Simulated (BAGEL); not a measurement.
# BNH3F (SMILES NBF) at B3LYP/6-31G(d) (density fitting with qzvpp-jkfit, spherical functions)

What is the energy change on altering one bond length of BNH3F at B3LYP/6-31G* (density fitting with qzvpp-jkfit, spherical functions)? 

Program for the calculation: BAGEL 1.2.2.

**1. The structure to begin with**

BNH3F has 6 atoms, charge 0, and is taken as a singlet. As SMILES, `NBF`. Geometry: relaxed at PBE0-D4/def2-TZVP.

Bond lengths: N1–B2 1.389 Å, B2–F3 1.337 Å, N1–H4 1.004 Å, N1–H5 1.006 Å, B2–H6 1.196 Å. Angles: N1–B2–F3 119.2°, N1–B2–H6 121.8°, F3–B2–H6 119.0°, B2–N1–H4 122.4°, B2–N1–H5 122.9°, H4–N1–H5 114.6°.

**2. A single-point energy at B3LYP/6-31G(d) (density fitting with qzvpp-jkfit, spherical functions)**

Input file input.json:

```json
{ "bagel" : [

{
  "title" : "molecule",
  "basis" : "6-31gs.json",
  "df_basis" : "qzvpp-jkfit",
  "angstrom" : true,
  "geometry" : [
    { "atom" : "N", "xyz" : [   -0.426400,    0.101100,   -0.582100 ] },
    { "atom" : "B", "xyz" : [    0.415700,   -0.151700,    0.493800 ] },
    { "atom" : "F", "xyz" : [    0.446700,    0.710400,    1.515900 ] },
    { "atom" : "H", "xyz" : [   -0.487800,   -0.513300,   -1.373400 ] },
    { "atom" : "H", "xyz" : [   -1.022000,    0.910700,   -0.632200 ] },
    { "atom" : "H", "xyz" : [    1.115700,   -1.121200,    0.531800 ] }
  ]
},
{
  "title" : "ks",
  "xc_func" : "b3lyp"
},
{
  "title" : "print",
  "file" : "orbitals.molden",
  "orbitals" : true
}

]}
```

The basis set 6-31G* is read from a file made from the Basis Set Exchange's data (not shown).

Started as:

```sh
$ BAGEL_NUM_THREADS=1 BAGEL input.json > input.out
```

Output:

```text
* using 1 threads per process

  ===============================================================
  ===============================================================

  *** Geometry ***

  { "atom" : "N", "xyz" : [     -0.805779,      0.191051,     -1.100010 ] },
  { "atom" : "B", "xyz" : [      0.785559,     -0.286671,      0.933147 ] },
  { "atom" : "F", "xyz" : [      0.844141,      1.342461,      2.864636 ] },
  { "atom" : "H", "xyz" : [     -0.921808,     -0.969996,     -2.595350 ] },
  { "atom" : "H", "xyz" : [     -1.931300,      1.720974,     -1.194685 ] },
  { "atom" : "H", "xyz" : [      2.108367,     -2.118761,      1.004956 ] },

  Number of auxiliary basis functions:      283

  Since a DF basis is specified, we compute 2- and 3-index integrals:
    o Being stored without compression. Storage requirement is 0.005 GB

  Number of basis functions:       48
  Number of electrons      :       24

    * METHOD: MOLECULE                             0.06

  *** Kohn-Sham DFT ***

    * Removing 9520 points whose weight is below 1.00e-10
    * Grid points: 79916

  === Nuclear Repulsion ===
    65.1806223695

       - DIIS with orbital gradients will be used.

  === KS iteration (b3lyp / 6-31gs.json) ===
      0       -165.34207319          0.16676498           0.12
      1       -156.66133670          0.22031979           0.10
      2       -169.41759599          0.17700372           0.08
      3       -180.56397974          0.06761854           0.08
      4       -181.00749661          0.04679872           0.08
      5       -181.32172082          0.01227410           0.08
      6       -181.34158691          0.00380509           0.08
      7       -181.34352480          0.00027799           0.08
      8       -181.34353579          0.00006358           0.08
      9       -181.34353626          0.00003781           0.08
     10       -181.34353646          0.00000269           0.08
     11       -181.34353646          0.00000187           0.08
     12       -181.34353646          0.00000102           0.08
     13       -181.34353646          0.00000012           0.08
     14       -181.34353646          0.00000002           0.08
     15       -181.34353646          0.00000001           0.08
     16       -181.34353646          0.00000000           0.08
    * SCF iteration converged.

    * Permanent dipole moment:
           (    0.472154,     0.045042,     0.813626) a.u.

    * METHOD: KS                                   1.71

    * METHOD: PRINT                                0.01

  ===============================================================
```

It took 1.9 s on 1 thread of Arm Neoverse V1, shared host; peak memory 0.2 GiB.

**3. The distorted shape**

Input file input.json:

```json
{ "bagel": [

{
  "title": "molecule",
  "basis": "6-31gs.json",
  "df_basis": "qzvpp-jkfit",
  "angstrom": true,
  "geometry": [
    { "atom": "N", "xyz": [      -0.435699,      -0.157510,      -0.888707 ] },
    { "atom": "B", "xyz": [       0.406401,      -0.410310,       0.187193 ] },
    { "atom": "F", "xyz": [       0.446700,       0.710400,       1.515900 ] },
    { "atom": "H", "xyz": [      -0.497099,      -0.771910,      -1.680007 ] },
    { "atom": "H", "xyz": [      -1.031299,       0.652090,      -0.938807 ] },
    { "atom": "H", "xyz": [       1.106401,      -1.379810,       0.225193 ] }
  ]
},

{ "title": "ks", "xc_func": "b3lyp" },

{ "title": "print", "file": "orbitals.molden", "orbitals": true }

]}
```

The basis set 6-31G* is read from a file made from the Basis Set Exchange's data (not shown).

Started as:

```sh
$ BAGEL_NUM_THREADS=1 BAGEL input.json > input.out
```

Output:

```text
* using 1 threads per process

  ===============================================================
  ===============================================================

  *** Geometry ***

  { "atom" : "N", "xyz" : [     -0.823352,     -0.297651,     -1.679413 ] },
  { "atom" : "B", "xyz" : [      0.767987,     -0.775374,      0.353744 ] },
  { "atom" : "F", "xyz" : [      0.844141,      1.342461,      2.864636 ] },
  { "atom" : "H", "xyz" : [     -0.939381,     -1.458698,     -3.174753 ] },
  { "atom" : "H", "xyz" : [     -1.948873,      1.232272,     -1.774088 ] },
  { "atom" : "H", "xyz" : [      2.090795,     -2.607463,      0.425553 ] },

  Number of auxiliary basis functions:      283

  Since a DF basis is specified, we compute 2- and 3-index integrals:
    o Being stored without compression. Storage requirement is 0.005 GB

  Number of basis functions:       48
  Number of electrons      :       24

    * METHOD: MOLECULE                             0.06

  *** Kohn-Sham DFT ***

    * Removing 9014 points whose weight is below 1.00e-10
    * Grid points: 80422

  === Nuclear Repulsion ===
    58.6091313325

       - DIIS with orbital gradients will be used.

  === KS iteration (b3lyp / 6-31gs.json) ===
      0       -165.42401029          0.15995271           0.12
      1       -157.00183188          0.22216693           0.10
      2       -167.95223803          0.16576121           0.09
      3       -180.89046862          0.04907443           0.09
      4       -180.28659605          0.08252081           0.09
      5       -181.21098438          0.02082105           0.08
      6       -181.15799634          0.02881180           0.09
      7       -181.23873683          0.01706784           0.09
      8       -181.28397055          0.00216176           0.08
      9       -181.28473546          0.00017432           0.09
     10       -181.28473953          0.00010470           0.09
     11       -181.28474107          0.00000990           0.09
     12       -181.28474108          0.00000270           0.09
     13       -181.28474109          0.00000063           0.09
     14       -181.28474109          0.00000018           0.09
     15       -181.28474109          0.00000003           0.09
     16       -181.28474109          0.00000001           0.09
    * SCF iteration converged.

    * Permanent dipole moment:
           (    0.563480,     0.453323,     1.421580) a.u.

    * METHOD: KS                                   1.77

    * METHOD: PRINT                                0.01

  ===============================================================
```

It took 2 s on 1 thread of Arm Neoverse V1, shared host; peak memory 0.2 GiB.

**4. Outcome**

At B3LYP/6-31G* (density fitting with qzvpp-jkfit, spherical functions):

| quantity | value |
| --- | --- |
| first shape: total energy | -181.34354 Eh |
| first shape: dipole moment | 2.39 D |
| first shape: HOMO energy | -7.83 eV |
| first shape: LUMO energy | 1.47 eV |
| first shape: HOMO–LUMO gap | 9.30 eV |
| distorted shape: total energy | -181.28474 Eh |
| distorted shape: dipole moment | 4.05 D |
| distorted shape: HOMO energy | -8.35 eV |
| distorted shape: LUMO energy | 0.28 eV |
| distorted shape: HOMO–LUMO gap | 8.63 eV |
| energy change with the B2–F3 bond stretched from 1.337 to 1.739 Å | 1.600 eV |

In words: With the B2–F3 bond stretched from 1.337 to 1.739 Å the energy rises by 1.60 eV (154 kJ/mol). The first shape isn't relaxed at this level, so the change isn't measured from a minimum.
